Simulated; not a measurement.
Input file for the program: R-wB97X-V/def2-TZVPPD on CH4 (SMILES C) with ghost functions, monomers drawn apart or pushed together. Files ending in .json are basis or fitting sets from the Basis Set Exchange.

Input:
```yaml
crystal:
  periodic: [false, false, false]
  atoms:
    - {symbol: C, position_ang: [-0.00182097, 0.15339265, 0.24147664]}
    - {symbol: H, position_ang: [-0.92165666, -0.32997903, 0.56776803]}
    - {symbol: H, position_ang: [0.85327762, -0.44232511, 0.55804959]}
    - {symbol: H, position_ang: [-0.00231193, 0.23943448, -0.84429439]}
    - {symbol: H, position_ang: [0.06360676, 1.14630159, 0.68426268]}
basis:
  gaussian:
    orbitals: def2-TZVPPD.json
    ghost_atoms:
      - {symbol: Ge, position_ang: [0.00232605, -0.19928200, 4.62979666]}
      - {symbol: H, position_ang: [0.95732341, -1.23712089, 4.02315908]}
      - {symbol: H, position_ang: [0.46059043, 1.21206184, 4.23580352]}
      - {symbol: H, position_ang: [0.01132132, -0.33020017, 6.16067632]}
      - {symbol: H, position_ang: [-1.41999569, -0.44220536, 4.10521763]}
hamiltonian:
  xc: {name: wB97X-V}
scf: {lower_state_search: off}
```

The head of its log:

```
WARN dft: RAYON_NUM_THREADS=1 ignored (pool sized by the plan → 1); use --threads N
Functional definition: wB97X-V
these checks for a lower state are left out or cut short: stability, starts, cluster_reference, orbital_swaps, neighbouring_geometries, increment
integrals: 0.15 GiB planned
986 factors; their error is unknown
integrals: 0.19 GiB planned
315 factors; integrals over basis functions are off by at most 3.6e-5 eV
mean field: 1.15 GiB planned
mean field evaluation 1: about -1100.5125 eV, gradient 3.1e1 eV
mean field evaluation 2: about -1101.6135 eV, gradient 2.0e1 eV
```

Task: Give the final energy of this run.

Result: -40.5165 hartree.
